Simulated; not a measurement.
# C4H8S2 (1,3-dithiane): PBE0/6-31G(d) (spherical functions)

What is the vertical singlet–triplet gap of C4H8S2 (1,3-dithiane) at PBE0/6-31G* (spherical functions)? 

Program for the calculation: unnamed code.

32 further runs of the same task are left out: 32 set aside as unsound or not needed. Runs told in other sessions of the task aren't counted.

## 1. Starting point

C4H8S2 has 14 atoms, charge 0, and is taken as a singlet. SMILES: `C1CSCSC1`. The shape is that of a PBE0-D4/def2-TZVP optimisation. The six-membered ring is boat-like, not the chair, which as a rule lies lower.

Bond lengths: C1–C2 1.526 Å, C2–S3 1.804 Å, S3–C4 1.813 Å, C4–S5 1.812 Å, C1–C6 1.526 Å, S5–C6 1.804 Å, C1–H7 1.095 Å, C1–H8 1.095 Å, C2–H9 1.091 Å, C2–H10 1.091 Å, C4–H11 1.091 Å, C4–H12 1.091 Å, C6–H13 1.091 Å, C6–H14 1.091 Å. Some angles: C1–C2–S3 112.3°, C2–C1–C6 113.1°, C2–S3–C4 99.3°, S3–C4–S5 115.0°, C4–S5–C6 99.3°, C1–C6–S5 112.3°, C1–C2–H9 111.3°, C1–C2–H10 111.2°, S3–C2–H9 106.0°, S3–C2–H10 108.3°.

## 2. A single-point energy at PBE0/6-31G(d) (spherical functions)

Input file run.yaml:

```yaml
crystal:
  periodic: [false, false, false]
  atoms:
    - symbol: C
      position_ang: [0.200700, 1.300440, 0.332340]
    - symbol: C
      position_ang: [-0.573850, 0.859700, -0.905910]
    - symbol: S
      position_ang: [0.162040, -0.585950, -1.695790]
    - symbol: C
      position_ang: [-0.284080, -1.847070, -0.472420]
    - symbol: S
      position_ang: [-0.446170, -1.239960, 1.227590]
    - symbol: C
      position_ang: [0.725270, 0.130620, 1.159440]
    - symbol: H
      position_ang: [-0.457220, 1.922660, 0.947630]
    - symbol: H
      position_ang: [1.051620, 1.921570, 0.034450]
    - symbol: H
      position_ang: [-0.586050, 1.643760, -1.664650]
    - symbol: H
      position_ang: [-1.610780, 0.626060, -0.660090]
    - symbol: H
      position_ang: [0.491120, -2.613000, -0.533970]
    - symbol: H
      position_ang: [-1.244620, -2.301280, -0.722250]
    - symbol: H
      position_ang: [0.903460, 0.426390, 2.194490]
    - symbol: H
      position_ang: [1.668560, -0.243920, 0.759150]
basis:
  gaussian: {orbitals: 6-31G_st_-spherical.json}
hamiltonian: {xc: pbe0}
accuracy: high
output: {orbitals: {seedname: orbitals}}
```

The basis set 6-31G* is read from a file made from the Basis Set Exchange's data (not shown).

Launch:

```bash
dft run run.yaml --threads 1 --pin off --max-ram 3480MiB --events-out events.jsonl --progress --plain --runs-dir runs
```

Log:

```text
Warning: RAYON_NUM_THREADS=1 ignored (pool sized by the plan → 1); use --threads N
Functional definition: PBE0
  name "PBE0"
  parameter a = 0.25
  parameter kappa = 0.804
  parameter beta = 0.06672455060314922
  exchange = (1 - a)*pbe_x(kappa = kappa, mu = beta*pi^2/3) + a*exact_x
  correlation = pbe_c(beta = beta)
2730 factors; integrals over basis functions are off by at most 4.1e-9 eV
mean field evaluation 1: about -25930.3551 eV, gradient 4.4e1 eV
mean field evaluation 2: about -25928.0553 eV, gradient 5.3e1 eV
mean field evaluation 4: about -25935.0712 eV, gradient 6.4e-1 eV
mean field evaluation 8: about -25935.4896 eV, gradient 2.3e-1 eV
mean field evaluation 16: about -25935.4898 eV, gradient 1.8e-5 eV
mean field -25935.48977436 eV, -953.1116695012 hartree, gradient 9.3e-8 eV, S^2 0.000000; 0 other end points of the search recorded, 0 dependent functions left out
reference -25935.48977641 eV, -953.1116695768 hartree; 32, 32 occupied and 76, 76 virtual orbitals, 2730 factors
Total energy: -25935.48977641 eV, -953.1116695768 hartree
```

It took 19 s on 1 thread of Arm Neoverse V1, shared host; peak memory 0.5 GiB.

## 3. The triplet at the same level

Input file in.yaml:

```yaml
crystal:
  periodic: [false, false, false]
  atoms:
    - {symbol: C, position_ang: [0.200700, 1.300440, 0.332340]}
    - {symbol: C, position_ang: [-0.573850, 0.859700, -0.905910]}
    - {symbol: S, position_ang: [0.162040, -0.585950, -1.695790]}
    - {symbol: C, position_ang: [-0.284080, -1.847070, -0.472420]}
    - {symbol: S, position_ang: [-0.446170, -1.239960, 1.227590]}
    - {symbol: C, position_ang: [0.725270, 0.130620, 1.159440]}
    - {symbol: H, position_ang: [-0.457220, 1.922660, 0.947630]}
    - {symbol: H, position_ang: [1.051620, 1.921570, 0.034450]}
    - {symbol: H, position_ang: [-0.586050, 1.643760, -1.664650]}
    - {symbol: H, position_ang: [-1.610780, 0.626060, -0.660090]}
    - {symbol: H, position_ang: [0.491120, -2.613000, -0.533970]}
    - {symbol: H, position_ang: [-1.244620, -2.301280, -0.722250]}
    - {symbol: H, position_ang: [0.903460, 0.426390, 2.194490]}
    - {symbol: H, position_ang: [1.668560, -0.243920, 0.759150]}
basis:
  gaussian: {orbitals: 6-31G_st_-spherical.json}
magnetization: {spin_polarized: true, initial_magnetization: 2}
hamiltonian: {xc: {name: PBE0}}
accuracy: high
output: {orbitals: {seedname: orbitals}}
```

The basis set 6-31G* is read from a file made from the Basis Set Exchange's data (not shown).

Launch:

```bash
dft run in.yaml --threads 1 --pin off --max-ram 3480MiB --events-out events.jsonl --progress --plain --runs-dir runs
```

Log (excerpt; [...] marks lines left out):

```text
Warning: RAYON_NUM_THREADS=1 ignored (pool sized by the plan → 1); use --threads N
[... 7 set-up lines as earlier in the session ...]
2730 factors; integrals over basis functions are off by at most 4.1e-9 eV
mean field evaluation 1: about -25924.9685 eV, gradient 3.3e1 eV
mean field evaluation 2: about -25921.9866 eV, gradient 4.1e1 eV
mean field evaluation 4: about -25930.2680 eV, gradient 1.2e0 eV
mean field evaluation 8: about -25930.7316 eV, gradient 2.6e-1 eV
mean field evaluation 16: about -25930.7321 eV, gradient 6.9e-4 eV
mean field evaluation 32: about -25930.7321 eV, gradient 8.7e-6 eV
mean field -25930.73207732 eV, -952.9368273600 hartree, gradient 8.0e-8 eV, S^2 2.007118; 4 other end points of the search recorded, 0 dependent functions left out
reference -25930.73207945 eV, -952.9368274381 hartree; 33, 31 occupied and 75, 77 virtual orbitals, 2730 factors
Total energy: -25930.73207945 eV, -952.9368274381 hartree
```

Wall time 72 s (1 thread of Arm Neoverse V1, shared host); peak memory 0.76 GiB.

## 4. Results

Level: PBE0/6-31G* (spherical functions).

| quantity | value |
| --- | --- |
| singlet: total energy | -953.11167 Eh |
| singlet: HOMO energy | -6.12 eV |
| singlet: LUMO energy | 0.53 eV |
| singlet: HOMO–LUMO gap | 6.65 eV |
| triplet: total energy | -952.93683 Eh |
| triplet: HOMO energy (highest over α and β) | -1.49 eV |
| triplet: ⟨S²⟩ | 2.007 |
| vertical energy of the triplet above the singlet | 4.758 eV |

At this shape the triplet lies 4.76 eV (110 kcal/mol) above the singlet.
